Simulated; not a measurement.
Compare A (`C=C=C(C)OC`) with its isomer B (`CC(=O)C1CC1`).

Gas-phase electronic energies from the program, PBE0-D4/def2-TZVP geometries. CBS: MP2 limit from def2 TZ/QZ plus the TZ coupled-cluster correction, frozen cores. DFT in def2-TZVPP. B3LYP here is the variant with VWN-RPA as its local correlation; programs differ in this. Each species was taken in one conformer, which may not be the lowest.

(1) Which is lower in electronic energy at CCSD(T)/CBS, and by how much? (An estimate is asked.)

(2) Give E(B) − E(A) in kJ/mol with HF/def2-TZVPP, MP2/def2-TZVPP, CCSD/def2-TZVPP, r2SCAN-D4, PBE0-D4, B3LYP, ωB97M-V. (An estimate is asked.)

Largest T1 diagnostic: 0.013.

Answers

(1) The calculation gave: B, by 152.9 kJ/mol.

(2) The calculation gave: HF/def2-TZVPP -152.4, MP2/def2-TZVPP -172.5, CCSD/def2-TZVPP -155.9, r2SCAN-D4 -159.2, PBE0-D4 -165.4, B3LYP -137.1, ωB97M-V -158.9. None reverses the order clearly.

From PBE to PBE0 (25 % exact exchange), in def2-TZVPP and without D4, E(B) − E(A) moves by −12.4 kJ/mol.

Wall times of runs on species here (14 atoms): PBE0-D4/def2-TZVPP single point (2 runs), 3.8 to 4 s each; CCSD(T)/def2-TZVPP single point (2 runs), 9.2 to 9.8 min each. They ran on 4 threads of Intel Xeon Platinum 8488C. The hosts were shared, so the times are rough. The program was a development build.
